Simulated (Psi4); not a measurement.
# CH3BCl (SMILES C[B]Cl): UBHLYP/aug-cc-pVDZ

What is the vertical doublet–quartet gap of CH3BCl at UBHLYP/aug-cc-pVDZ? 

The results are computed with Psi4 1.11.

2 further runs of the same task are left out: 2 set aside as unsound or not needed.

## 1. The molecule

CH3BCl: 6 atoms, total charge 0, spin state doublet. SMILES: `C[B]Cl`. Geometry: relaxed at PBE0-D4/def2-TZVP.

Bond lengths: C1–B2 1.544 Å, B2–Cl3 1.727 Å, C1–H4 1.099 Å, C1–H5 1.095 Å, C1–H6 1.091 Å. Angles: C1–B2–Cl3 126.1°, B2–C1–H4 106.5°, B2–C1–H5 113.2°, B2–C1–H6 113.0°, H4–C1–H5 107.2°, H4–C1–H6 106.6°, H5–C1–H6 109.9°.

## 2. A single-point energy at UBHLYP/aug-cc-pVDZ

The input, calc.inp:

```
memory 2200 MB

molecule mol {
  0 2
  C
  B 1 1.543797
  Cl 2 1.72746 1 126.06889
  H 1 1.099341 2 106.46066 3 -89.20157
  H 1 1.094721 4 107.2451 2 -121.46559
  H 1 1.091132 5 109.94783 4 115.48294
  units angstrom
  symmetry c1
  no_reorient
  no_com
}

set {
  basis aug-cc-pVDZ
  reference uks
  puream true
  e_convergence 1e-09
  d_convergence 1e-08
  scf_type pk
  dft_radial_points 99
  dft_spherical_points 590
  maxiter 100
}

e, wfn = energy("bhhlyp", return_wfn=True)
oeprop(wfn, "QUADRUPOLE", "MULLIKEN_CHARGES", "DIPOLE", title="BHHLYP")
```

Command:

```
psi4 -n 1 calc.inp calc.out
```

calc.out:

```text
[...]
  Running in c1 symmetry.
[...]
  Nuclear repulsion =   76.029339868728272
[...]
  Multiplicity = 2
[...]
  Nalpha       = 16
  Nbeta        = 15
[...]
    Number of basis functions: 100
[...]
   @UKS iter   1:  -524.69934724863549   -3.31882e-01   6.19059e-03 ADIIS/DIIS
[...]
   @UKS iter  13:  -524.90478123348930   -8.07177e-12   5.45207e-09 DIIS
[...]
   @S^2 Observed:                7.523842747E-01
[...]
    Orbital Energies [Eh]
    ---------------------
    Alpha Occupied:
       1A   -102.820640     2A    -10.589478     3A     -9.899532
       4A     -7.548744     5A     -7.544653     6A     -7.544057
       7A     -7.158757     8A     -0.968358     9A     -0.826419
      10A     -0.563041    11A     -0.497467    12A     -0.487619
      13A     -0.461055    14A     -0.413089    15A     -0.407564
      16A     -0.251448
    Alpha Virtual:
      17A     -0.010465    18A      0.010329    19A      0.030798
      20A      0.033076    21A      0.034274    22A      0.057773
      23A      0.066877    24A      0.072500    25A      0.102928
[...]
  @UKS Final Energy:  -524.90478123348930
   => Energetics <=
    Nuclear Repulsion Energy =             76.0293398687282718
    One-Electron Energy =                -871.9608914431040603
    Two-Electron Energy =                 290.9928517819281524
    DFT Exchange-Correlation Energy =     -19.9660814410415846
    Empirical Dispersion Energy =           0.0000000000000000
    VV10 Nonlocal Energy =                  0.0000000000000000
    Total Energy =                       -524.9047812334893024
[...]
 Multipole Moments:
 ------------------------------------------------------------------------------------
     Multipole            Electronic (a.u.)      Nuclear  (a.u.)        Total (a.u.)
 ------------------------------------------------------------------------------------
 L = 1.  Multiply by 2.5417464519 to convert [e a0] to [Debye]
 Dipole X            :         -0.1076721            0.1274951            0.0198230
 Dipole Y            :         -1.9745014            2.0373909            0.0628895
 Dipole Z            :          5.9866582           -6.5415393           -0.5548811
 Magnitude           :                                                    0.5587854
 L = 2.  Multiply by 1.3450342976 to convert [e a0^2] to [Debye ang]
 Quadrupole XX       :        -24.0513868            5.4675700          -18.5838168
 Quadrupole XY       :         -0.4544636            0.4297466           -0.0247170
[...]
  Mulliken Charges: (a.u.)
   Center  Symbol    Alpha    Beta     Spin     Total
       1     C     2.55929  2.53430  0.02499  0.90641
       2     B     2.92087  2.03356  0.88731  0.04557
       3    CL     8.59229  8.53350  0.05879 -0.12579
       4     H     0.61597  0.61654 -0.00057 -0.23251
       5     H     0.68090  0.63967  0.04123 -0.32057
       6     H     0.63068  0.64243 -0.01175 -0.27311
   Total alpha = 16.00000, Total beta = 15.00000, Total charge =  0.00000
    Psi4 run time: 0:00:56.13
```

Wall time 59 s (1 thread of AMD EPYC 7R43 (Zen 3), shared host); peak memory 0.99 GiB.

## 3. The quartet: energy and forces at UBHLYP/aug-cc-pVDZ

The input, input.inp:

```
memory 2.2 GB

molecule mol {
  0 4
  C     -0.54783160     0.61453894    -0.59035044
  B      0.36906351    -2.00216483     0.31690707
  Cl     2.77374001    -2.56190171     2.45248656
  H     -2.02862099     1.21263725     0.73831600
  H      0.93390265     2.05753380    -0.54745366
  H     -1.42107405     0.55822510    -2.45739985
  units bohr
  symmetry c1
  no_reorient
  no_com
}

set {
  basis                aug-cc-pVDZ
  reference            uks
  puream               true
  e_convergence        1e-09
  d_convergence        1e-08
  scf_type             pk
  dft_radial_points    99
  dft_spherical_points 590
  maxiter              100
}

gradient("bhhlyp")
```

Command:

```
psi4 -n 1 input.inp input.out
```

input.out, cut to the lines that bear on the results:

```text
[...]
  Running in c1 symmetry.
[...]
  Nuclear repulsion =   76.029351733043185
[...]
  Multiplicity = 4
[...]
  Nalpha       = 17
  Nbeta        = 14
[...]
    Number of basis functions: 100
[...]
   @UKS iter   1:  -524.34789713083319    1.95684e-02   7.30477e-03 DIIS/ADIIS
[...]
   @UKS iter  20:  -524.66980415278169   -2.35332e-11   8.08251e-09 DIIS
[...]
   @S^2 Observed:                3.758104812E+00
[...]
  @UKS Final Energy:  -524.66980415278169
   => Energetics <=
    Nuclear Repulsion Energy =             76.0293517330431854
    One-Electron Energy =                -870.7303594719634248
    Two-Electron Energy =                 289.9756273725793676
    DFT Exchange-Correlation Energy =     -19.9444237864408684
    Empirical Dispersion Energy =           0.0000000000000000
    VV10 Nonlocal Energy =                  0.0000000000000000
    Total Energy =                       -524.6698041527816940
[...]
 Multipole Moments:
 ------------------------------------------------------------------------------------
     Multipole            Electronic (a.u.)      Nuclear  (a.u.)        Total (a.u.)
 ------------------------------------------------------------------------------------
 L = 1.  Multiply by 2.5417464519 to convert [e a0] to [Debye]
 Dipole X            :        -42.7937399           43.1961157            0.4023758
 Dipole Y            :         46.4643410          -46.0475234            0.4168176
 Dipole Z            :        -37.0715124           37.4681667            0.3966543
 Magnitude           :                                                    0.7021238
[...]
  -Total Gradient:
     Atom            X                  Y                   Z
    ------   -----------------  -----------------  -----------------
       1       -0.001029912911    -0.051492916450    -0.021999257166
       2        0.049436746355     0.056988753941     0.047795258420
       3       -0.041961911621    -0.009198837193    -0.035355766554
       4       -0.001079495923    -0.004193454053    -0.002241944649
       5        0.003360043888    -0.005267824311     0.005419819689
       6       -0.008727831498     0.013161897315     0.006377637581
[...]
```

It took 1.7 min on 1 thread of AMD EPYC 7R43 (Zen 3), shared host; peak memory 0.98 GiB.

## 4. Outcome

At UBHLYP/aug-cc-pVDZ:

| quantity | value |
| --- | --- |
| doublet: total energy | -524.90478 Eh |
| doublet: dipole moment | 1.42 D |
| doublet: HOMO energy (highest over α and β) | -6.84 eV |
| doublet: LUMO energy (lowest over α and β) | -0.78 eV |
| doublet: ⟨S²⟩ | 0.752 |
| quartet: total energy | -524.66980 Eh |
| quartet: dipole moment | 1.78 D |
| quartet: HOMO energy (highest over α and β) | -4.47 eV |
| quartet: ⟨S²⟩ | 3.758 |
| quartet: largest force on an atom | 4.592 eV/Å |
| vertical energy of the quartet above the doublet | 6.394 eV |

**Reading.** At this shape the quartet lies 6.39 eV (147 kcal/mol) above the doublet. Mulliken charges (doublet) run from -0.32 on H5 to +0.91 on C1; in a basis this large or diffuse they mean little.
